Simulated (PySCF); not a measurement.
**Spin-orbit coupling and the first ionisation energy along the halogens**

Two-component X2C-1e calculated with PySCF 2.14: MP2 on generalised Hartree-Fock spinors (GMP2), with spin-orbit coupling off and on (screened by Boettger's factors); no Breit or QED terms. Values in eV; the references (NIST) lie between the lowest levels. Elements whose determinants are no pure J levels are left out.

```json
{"element": "F (x2c-TZVPall-2c with one added diffuse shell each of s, p, d type, 1s2 frozen)", "configurations": "[He] 2s2 2p5 → [He] 2s2 2p4", "spin-free": "17.233", "with spin-orbit": "17.230", "shift": "-0.003", "reference": "17.423"}
{"element": "Cl (x2c-TZVPall-2c with one added diffuse shell each of s, p type, [Ne] frozen)", "configurations": "[Ne] 3s2 3p5 → [Ne] 3s2 3p4", "spin-free": "12.693", "with spin-orbit": "12.685", "shift": "-0.007", "reference": "12.968"}
{"element": "Br (x2c-TZVPall-2c with one added diffuse shell each of s, p, d type, [Ne] frozen)", "configurations": "[Ar] 3d10 4s2 4p5 → [Ar] 3d10 4s2 4p4", "spin-free": "11.601", "with spin-orbit": "11.548", "shift": "-0.054", "reference": "11.814"}
{"element": "I (x2c-TZVPall-2c with one added diffuse shell each of s, p, d, f type, [Ar] 3d10 frozen)", "configurations": "[Kr] 4d10 5s2 5p5 → [Kr] 4d10 5s2 5p4", "spin-free": "10.404", "with spin-orbit": "10.238", "shift": "-0.166", "reference": "10.451"}
{"element": "At (x2c-TZVPall-2c with one added diffuse shell each of s, p, d, f type, [Kr] 4d10 4f14 frozen)", "configurations": "[Xe] 4f14 5d10 6s2 6p5 → [Xe] 4f14 5d10 6s2 6p4", "spin-free": "9.811", "with spin-orbit": "9.132", "shift": "-0.679", "reference": "9.318"}
```

The largest shift is at At, -0.679 eV, where spin-orbit coupling lowers the species with fewer electrons by more than the one with more (starting occupations 6p1/2^2 6p3/2^3 and 6p1/2^2 6p3/2^2).

What remains against the references is mostly the basis and correlation beyond MP2.
